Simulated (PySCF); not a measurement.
# CHP (SMILES C#P), step by step

Aim: a transition-state search (HF/STO-3G), then the harmonic vibrations, then a reaction path (HF/STO-3G), then a single-point energy (HF/STO-3G), then a single-point energy (MP2/6-311G**), then a single-point energy of CHP. 

The calculation is run with PySCF 2.14.0.

**1. The molecule**

The species is CHP (3 atoms), meant as a singlet with charge 0. As SMILES, `C#P`. The run starts from this shape.

Bond lengths: C1–P2 1.547 Å, P2–H3 1.267 Å. Angles: C1–P2–H3 52.4°.

**2. A transition-state search at HF/STO-3G (density fitting with def2-universal-jkfit) (run 1)**

Input file geometry.xyz:

```xyz
3
CHP
C     -0.137100     0.059840    -0.066440
P      1.149220    -0.512680     0.574210
H     -0.050450    -0.824771     0.836546
```

Input file calc.py:

```python
from pyscf import gto
from pyscf.geomopt.geometric_solver import kernel as optimise

mol = gto.Mole()
mol.atom = 'geometry.xyz'
mol.basis = 'sto-3g'
mol.max_memory = 1860
mol.charge = 0
mol.spin = 0
mol.verbose = 3
mol.build()

calc0 = mol.RHF()
calc0 = calc0.density_fit(auxbasis='def2-universal-jkfit')
converged, mol_eq = optimise(calc0, maxsteps=60, transition=True, hessian=True)
print('converged:', converged)
print(mol_eq.tostring())

calc0.reset(mol_eq)
mol = mol_eq
calc0.kernel()
e_final = calc0.e_tot
print('E = %.10f Eh' % e_final)
```

On the command line:

```
$ OMP_NUM_THREADS=1 python calc.py
```

Output:

```text
converged SCF energy = -374.649718034277

maxiter                   60
transition                True
----------------------------------------------------------
 Transition state optimization requested.
Custom engine selected.
Requested bond order-based connectivity but it is not available in the current engine
Bonds will be generated from interatomic distances less than 1.20 times sum of covalent radii
9 internal coordinates being used (instead of 9 Cartesians)
Internal coordinate system (atoms numbered from 1):
Distance 1-2
Distance 1-3
Distance 2-3
Angle 2-1-3
Angle 1-2-3
Angle 1-3-2
Translation-X 1-3
Translation-Y 1-3
Translation-Z 1-3
Rotation-A 1-3
Rotation-B 1-3
Rotation-C 1-3
> ===== Optimization Info: ====
> Job type: Transition state optimization
> Maximum number of optimization cycles: 60
> Initial / maximum trust radius (Angstrom): 0.010 / 0.030
> Convergence Criteria:
> Will converge when all 5 criteria are reached:
>  |Delta-E| < 1.00e-06
>  RMS-Grad  < 3.00e-04
>  Max-Grad  < 4.50e-04
>  RMS-Disp  < 1.20e-03
>  Max-Disp  < 1.80e-03
> === End Optimization Info ===

Geometry optimization cycle 1
Cartesian coordinates (Angstrom)
 Atom        New coordinates             dX        dY        dZ
   C  -0.137100   0.059840  -0.066440    0.000000 -0.000000  0.000000
   P   1.149220  -0.512680   0.574210    0.000000  0.000000  0.000000
   H  -0.050450  -0.824771   0.836546    0.000000  0.000000  0.000000

WARN: Mole.unit (angstrom) is changed to Bohr

converged SCF energy = -374.649718034284
--------------- DFRHF_Scanner gradients ---------------
         x                y                z
0 C     0.0487031026    -0.0565674794     0.0597155531
1 P    -0.1884730404    -0.0172036474     0.0088683384
2 H     0.1397699378     0.0737711269    -0.0685838916
----------------------------------------------
cycle 1: E = -374.649718034  dE = -374.65  norm(grad) = 0.273342
>> Using Hessian data provided via params...
>> Initial Cartesian Hessian Eigenvalues
Hessian Eigenvalues: -1.46745e-01 -1.02191e-01 -6.04908e-02 ... 1.52631e-01 7.75728e-01 1.78695e+00

== Summary of harmonic free energy analysis ==
Note: Rotational symmetry is set to 1 regardless of true symmetry
No Imaginary Frequencies

Free energy contributions calculated at @ 300.00 K:
Zero-point vibrational energy:                                    9.0902 kcal/mol
H   (Trans + Rot + Vib = Tot):   1.4904 +   0.8942 +   0.0228 =   2.4074 kcal/mol
S   (Trans + Rot + Vib = Tot):  37.3272 +  17.6816 +   0.0905 =  55.0993 cal/mol/K
TS  (Trans + Rot + Vib = Tot):  11.1982 +   5.3045 +   0.0272 =  16.5298 kcal/mol

Ground State Electronic Energy    : E0                        =  -374.64971803 au (   -235096.2475 kcal/mol)
Free Energy Correction (Harmonic) : ZPVE + [H-TS]_T,R,V       =    -0.00801927 au (        -5.0322 kcal/mol)
Gibbs Free Energy (Harmonic)      : E0 + ZPVE + [H-TS]_T,R,V  =  -374.65773730 au (   -235101.2797 kcal/mol)

Step    0 : Gradient = 1.578e-01/1.895e-01 (rms/max) Energy = -374.6497180343
Hessian Eigenvalues: -4.25980e-07 -3.68231e-08 -1.00952e-08 ... 8.56700e-02 3.58909e-01 6.48088e-01

Geometry optimization cycle 2
Cartesian coordinates (Angstrom)
 Atom        New coordinates             dX        dY        dZ
   C  -0.138559   0.061912  -0.069824   -0.001459  0.002072 -0.003384
   P   1.160391  -0.508989   0.574278    0.011171  0.003691  0.000068
   H  -0.060166  -0.830385   0.839973   -0.009716 -0.005614  0.003427
converged SCF energy = -374.6577046921
--------------- DFRHF_Scanner gradients ---------------
         x                y                z
0 C     0.0352636945    -0.0477108756     0.0501889919
1 P    -0.1565173625    -0.0184982549     0.0110095864
2 H     0.1212536680     0.0662091305    -0.0611985783
----------------------------------------------
cycle 2: E = -374.657704692  dE = -0.00798666  norm(grad) = 0.232016
Step    1 : Displace = 9.769e-03/1.167e-02 (rms/max) Trust = 1.000e-02 (=) Grad = 1.340e-01/1.580e-01 (rms/max) E (change) = -374.6577046921 (-7.987e-03) Quality = 0.998
Hessian Eigenvalues: -3.88742e-08 -1.01189e-08 -9.15285e-09 ... 8.54809e-02 3.48757e-01 6.38581e-01

Geometry optimization cycle 3
Cartesian coordinates (Angstrom)
 Atom        New coordinates             dX        dY        dZ
   C  -0.103683   0.073164  -0.082449    0.034876  0.011252 -0.012625
   P   1.158836  -0.552694   0.616272   -0.001554 -0.043706  0.041994
   H  -0.116742  -0.834078   0.838484   -0.056577 -0.003693 -0.001489
converged SCF energy = -374.667650035692
--------------- DFRHF_Scanner gradients ---------------
         x                y                z
0 C     0.0161468316    -0.0368341632     0.0382217342
1 P    -0.1161542011    -0.0137614461     0.0081857697
2 H     0.1000073695     0.0505956093    -0.0464075039
----------------------------------------------
cycle 3: E = -374.667650036  dE = -0.00994534  norm(grad) = 0.1776
Step    2 : Displace = 1.511e-02/1.898e-02 (rms/max) Trust = 1.414e-02 (+) Grad = 1.025e-01/1.213e-01 (rms/max) E (change) = -374.6676500357 (-9.945e-03) Quality = 0.989
Hessian Eigenvalues: -1.01253e-08 -9.16592e-09 9.93012e-09 ... 8.60502e-02 3.26043e-01 6.26270e-01

[... 6 lines left out ...]
converged SCF energy = -374.677105362949
[... 16 lines left out ...]
converged SCF energy = -374.685399703407
[... 16 lines left out ...]
converged SCF energy = -374.688813983986
[... 16 lines left out ...]
converged SCF energy = -374.689023921709
[... 16 lines left out ...]
converged SCF energy = -374.689048858576
[... 18 lines left out ...]
converged SCF energy = -374.689037540793
[... 16 lines left out ...]
converged SCF energy = -374.689049500138
[... 16 lines left out ...]
converged SCF energy = -374.689060481735
[... 16 lines left out ...]
converged SCF energy = -374.689046423826
[... 16 lines left out ...]
converged SCF energy = -374.689033035965
[... 16 lines left out ...]
converged SCF energy = -374.689046728171
[... 16 lines left out ...]
converged SCF energy = -374.689033267889
[... 16 lines left out ...]
converged SCF energy = -374.689021417493
[... 16 lines left out ...]
converged SCF energy = -374.689026955701
[... 16 lines left out ...]
converged SCF energy = -374.689018869167
[... 16 lines left out ...]
converged SCF energy = -374.68900827156
[... 10 lines left out ...]
Geometry optimization cycle 20
Cartesian coordinates (Angstrom)
 Atom        New coordinates             dX        dY        dZ
   C   0.813602  -1.183991  -0.130291    0.178533 -0.232474  0.056752
   P   1.878263  -0.488319   0.844481    0.013486  0.165665  0.048361
   H   0.452488  -0.826754   1.206635    0.038706 -0.064274 -0.001599
converged SCF energy = -374.688994777657
--------------- DFRHF_Scanner gradients ---------------
         x                y                z
0 C     0.0002614150    -0.0001595120    -0.0006896836
1 P    -0.0009889395    -0.0002598713     0.0001808276
2 H     0.0007275244     0.0004193833     0.0005088560
----------------------------------------------
cycle 20: E = -374.688994778  dE = 1.34939e-05  norm(grad) = 0.0016161
Step   19 : Displace = 2.540e-03/2.803e-03 (rms/max) Trust = 2.551e-03 (+) Grad = 9.330e-04/1.038e-03 (rms/max) E (change) = -374.6889947777 (+1.349e-05) Quality = 0.770
Hessian Eigenvalues: -3.28806e-04 5.77600e-05 3.07925e-04 ... 1.49028e-02 2.02188e-01 6.10826e-01

Geometry optimization cycle 21
Cartesian coordinates (Angstrom)
 Atom        New coordinates             dX        dY        dZ
   C   1.202596  -1.521930   0.066267    0.388994 -0.337939  0.196559
   P   1.796253  -0.242985   0.827963   -0.082010  0.245334 -0.016519
   H   0.527231  -0.962020   1.203934    0.074742 -0.135266 -0.002700
converged SCF energy = -374.688980749446
--------------- DFRHF_Scanner gradients ---------------
         x                y                z
0 C     0.0003140897    -0.0001336636    -0.0004031817
1 P    -0.0007817699    -0.0005103092     0.0001645697
2 H     0.0004676802     0.0006439728     0.0002386120
----------------------------------------------
cycle 21: E = -374.688980749  dE = 1.40282e-05  norm(grad) = 0.00136678
Step   20 : Displace = 3.250e-03/3.658e-03 (rms/max) Trust = 3.608e-03 (+) Grad = 7.891e-04/9.479e-04 (rms/max) E (change) = -374.6889807494 (+1.403e-05) Quality = 0.805
Hessian Eigenvalues: -2.47377e-04 5.77623e-05 2.35597e-04 ... 1.48927e-02 2.02181e-01 6.10824e-01

Geometry optimization cycle 22
Cartesian coordinates (Angstrom)
 Atom        New coordinates             dX        dY        dZ
   C   1.794064  -1.727287   0.510106    0.591468 -0.205358  0.443838
   P   1.577680  -0.142460   0.613939   -0.218573  0.100525 -0.214023
   H   0.663360  -1.171747   1.216588    0.136129 -0.209727  0.012654
converged SCF energy = -374.688968973103
--------------- DFRHF_Scanner gradients ---------------
         x                y                z
0 C     0.0002745759    -0.0000457615    -0.0001736226
1 P    -0.0003856900    -0.0005444100     0.0002565138
2 H     0.0001111141     0.0005901715    -0.0000828912
----------------------------------------------
cycle 22: E = -374.688968973  dE = 1.17763e-05  norm(grad) = 0.00099302
Step   21 : Displace = 3.788e-03/4.326e-03 (rms/max) Trust = 5.102e-03 (+) Grad = 5.733e-04/7.148e-04 (rms/max) E (change) = -374.6889689731 (+1.178e-05) Quality = 0.860
Hessian Eigenvalues: -2.17379e-04 5.77635e-05 2.09215e-04 ... 1.48899e-02 2.02179e-01 6.10824e-01

Geometry optimization cycle 23
Cartesian coordinates (Angstrom)
 Atom        New coordinates             dX        dY        dZ
   C   2.232539  -1.593976   0.991020    0.438475  0.133311  0.480914
   P   1.442016  -0.370678   0.321092   -0.135664 -0.228218 -0.292848
   H   0.823131  -1.370278   1.253152    0.159772 -0.198531  0.036563
converged SCF energy = -374.688962813921
--------------- DFRHF_Scanner gradients ---------------
         x                y                z
0 C     0.0001828525     0.0000132312    -0.0000655983
1 P    -0.0001384720    -0.0003199279     0.0002801647
2 H    -0.0000443804     0.0003066967    -0.0002145665
----------------------------------------------
cycle 23: E = -374.688962814  dE = 6.15918e-06  norm(grad) = 0.000616446
Step   22 : Displace = 3.132e-03/3.610e-03 (rms/max) Trust = 7.216e-03 (+) Grad = 3.559e-04/4.472e-04 (rms/max) E (change) = -374.6889628139 (+6.159e-06) Quality = 0.887
Hessian Eigenvalues: -2.00007e-04 5.77640e-05 1.93926e-04 ... 1.48885e-02 2.02178e-01 6.10824e-01

Geometry optimization cycle 24
Cartesian coordinates (Angstrom)
 Atom        New coordinates             dX        dY        dZ
   C   2.422287  -1.260637   1.324222    0.189748  0.333339  0.333202
   P   1.472219  -0.759977   0.133563    0.030203 -0.389299 -0.187528
   H   0.999390  -1.569765   1.302213    0.176259 -0.199486  0.049061
converged SCF energy = -374.688960072678
--------------- DFRHF_Scanner gradients ---------------
         x                y                z
0 C     0.0000860372     0.0000305602    -0.0000185277
1 P    -0.0000457263    -0.0001141629     0.0001725968
2 H    -0.0000403109     0.0000836027    -0.0001540691
----------------------------------------------
cycle 24: E = -374.688960073  dE = 2.74124e-06  norm(grad) = 0.000293164
Step   23 : Displace = 2.529e-03/2.925e-03 (rms/max) Trust = 1.020e-02 (+) Grad = 1.692e-04/2.119e-04 (rms/max) E (change) = -374.6889600727 (+2.741e-06) Quality = 0.054
Hessian Eigenvalues: -1.81006e-04 5.72050e-05 1.83938e-04 ... 1.48716e-02 2.02109e-01 6.10819e-01

Geometry optimization cycle 25
Cartesian coordinates (Angstrom)
 Atom        New coordinates             dX        dY        dZ
   C   2.364751  -1.067016   1.549693   -0.057536  0.193621  0.225471
   P   1.743523  -1.068058   0.071335    0.271304 -0.308081 -0.062228
   H   1.048809  -1.632679   1.271898    0.049419 -0.062915 -0.030315
converged SCF energy = -374.688959439204
--------------- DFRHF_Scanner gradients ---------------
         x                y                z
0 C     0.0000784337     0.0000301981     0.0000342984
1 P    -0.0000142747    -0.0000049956    -0.0000088482
2 H    -0.0000641589    -0.0000252025    -0.0000254502
----------------------------------------------
cycle 25: E = -374.688959439  dE = 6.33474e-07  norm(grad) = 0.000118095
Step   24 : Displace = 1.278e-03/1.504e-03 (rms/max) Trust = 1.265e-03 (-) Grad = 6.820e-05/9.080e-05 (rms/max) E (change) = -374.6889594392 (+6.335e-07) Quality = 0.922
Hessian Eigenvalues: -1.48474e-04 5.73042e-05 1.51564e-04 ... 1.48713e-02 2.02109e-01 6.10818e-01

Geometry optimization cycle 26
Cartesian coordinates (Angstrom)
 Atom        New coordinates             dX        dY        dZ
   C   2.297659  -0.960153   1.624326   -0.067092  0.106863  0.074633
   P   1.915366  -1.227004   0.089967    0.171843 -0.158946  0.018632
   H   1.080291  -1.674548   1.248713    0.031482 -0.041869 -0.023185
converged SCF energy = -374.688959283708
--------------- DFRHF_Scanner gradients ---------------
         x                y                z
0 C     0.0000090737     0.0000055114     0.0000103737
1 P    -0.0000145902    -0.0000080680     0.0000091255
2 H     0.0000055164     0.0000025567    -0.0000194992
----------------------------------------------
cycle 26: E = -374.688959284  dE = 1.55496e-07  norm(grad) = 3.1603e-05
Step   25 : Displace = 7.986e-04/8.909e-04 (rms/max) Trust = 1.789e-03 (+) Grad = 1.824e-05/2.043e-05 (rms/max) E (change) = -374.6889592837 (+1.555e-07) Quality = 0.974
Hessian Eigenvalues: -1.48474e-04 5.73042e-05 1.51564e-04 ... 1.48713e-02 2.02109e-01 6.10818e-01
Converged! =D

converged: True
C           2.29765919       -0.96015299        1.62432581
P           1.91536590       -1.22700407        0.08996725
H           1.08029133       -1.67454833        1.24871284
converged SCF energy = -374.688959283697
E = -374.6889592837 Eh
```

Run time: 12 s. Hardware: 1 thread of Intel Xeon at 2.50GHz (Skylake/Cascade Lake), shared host; peak memory 0.15 GiB.

Steps, from the record of the run:

```
step  energy from the first frame kept (eV)  largest force (eV/Å)
   0                                 0.0000                9.7426
   2                                -0.4880                6.2378
   4                                -0.9709                2.3247
   6                                -1.0696                0.1333
   8                                -1.0699                0.0991
  10                                -1.0706                0.0799
  12                                -1.0698                0.0787
  14                                -1.0698                0.0711
  16                                -1.0697                0.0690
  18                                -1.0691                0.0559
  20                                -1.0684                0.0487
  22                                -1.0679                0.0230
  24                                -1.0678                0.0047
  25                                -1.0678                0.0011
```

After the run. Bond lengths: C1–P2 1.604 Å, P2–H3 1.497 Å. Angles: C1–P2–H3 56.1°.

**3. The harmonic vibrations at HF/STO-3G (density fitting with def2-universal-jkfit) (run 2)**

Input file mol.xyz:

```xyz
3
CHP
C      0.297053     0.204250     1.088903
P     -0.085240    -0.062601    -0.445456
H     -0.920315    -0.510145     0.713290
```

Input file job.py:

```python
# methylidynephosphane
from pyscf import gto, scf, symm
from pyscf.hessian import thermo

system = gto.M(
    atom='mol.xyz',
    verbose=3,
    basis='sto-3g',
    max_memory=1860,
    charge=0,
)

mf = scf.RHF(system)
mf = mf.density_fit(auxbasis='def2-universal-jkfit')
mf.kernel()

energy = mf.e_tot
print('E = %.10f Eh' % energy)
hess = mf.Hessian().kernel()
modes = thermo.harmonic_analysis(system, hess)
thermo.dump_normal_mode(system, modes)
symm.geom.TOLERANCE = 1e-3  # for the symmetry number
th = thermo.thermo(mf, modes['freq_au'], 500, 101325)
thermo.dump_thermo(system, th)
```

On the command line:

```
$ OMP_NUM_THREADS=1 python job.py
```

Output:

```text
converged SCF energy = -374.688959283712
E = -374.6889592837 Eh
Mode                                 0                   1                   2
Irrep
Freq [cm^-1]                     -578.7806           1397.6747           2563.3757
Reduced mass [au]                   1.1084             13.0125              1.0325
Force const [Dyne/A]               -0.2188             14.9769              3.9974
Char temp [K]                       0.0000           2010.9427           3688.1269
Normal mode                   x     y     z       x     y     z       x     y     z
       0   C                 0.07  0.04  0.02   -0.05 -0.04 -0.23    0.02  0.01 -0.00
       1   P                -0.01 -0.01  0.02    0.02  0.02  0.09    0.02  0.01 -0.02
       2   H                -0.43 -0.27 -0.80   -0.07 -0.04 -0.05   -0.73 -0.40  0.53
temperature 500.0000 [K]
pressure 101325.00 [Pa]
Rotational constants [GHz] 334.94366 22.54629 21.12434
Symmetry number 1
Zero-point energy (ZPE) 0.00902 [Eh]   23692.343 [J/mol]
                           tot       elec      trans        rot        vib
Entropy [J/mol/K]       250.297      0.000    166.686     82.807      0.804
Cv [J/mol/K]             27.726      0.000     12.472     12.472      2.782
Cp [J/mol/K]             36.040      0.000     20.786     12.472      2.782
Internal energy [J/mol]                      6235.845   6235.845  24016.622
Internal energy [Eh]   -374.67506  -374.68896
Enthalpy [J/mol]                            10393.075   6235.845  24016.622
Enthalpy [Eh]          -374.67348
Gibbs free energy [J/mol]                  -72949.768 -35167.526  23614.570
Gibbs free energy [Eh] -374.72114
```

Wall time 3.3 s (1 thread of Intel Xeon at 2.50GHz (Skylake/Cascade Lake), shared host); peak memory 0.14 GiB.

(Part 1 of 2 ends here.)
